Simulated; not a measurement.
We consider SnS (Pnma, No. 62), described by PBE-D3(BJ) (plane waves, PAW).

Rigid layers of the crystal as relaxed at this level are moved apart or together:

| run | k mesh | layer repeat (Å) | energy against free layers (meV/Å²) | gap on the mesh (eV) |
|---|---|---|---|---|
| 1 | 8×8×4 | 5.496 | -37.03 | 0.932 |
| 2 | 8×8×4 | 5.696 | -36.74 | 0.762 |
| 3 | 8×8×4 | 6.096 | -30.52 | 0.605 |
| 4 | 8×8×4 | 6.696 | -19.62 | 0.585 |
| 5 | 8×8×2 | 8.696 | -3.57 | 1.062 |

The lowest energy of these points lies at a layer repeat of 5.50 Å, the shortest one run. This isn't the equilibrium spacing: the stress along the stacking direction changes sign between runs 1 and 2, so the minimum lies between 5.50 and 5.70 Å.

Spin–orbit coupling is not included.
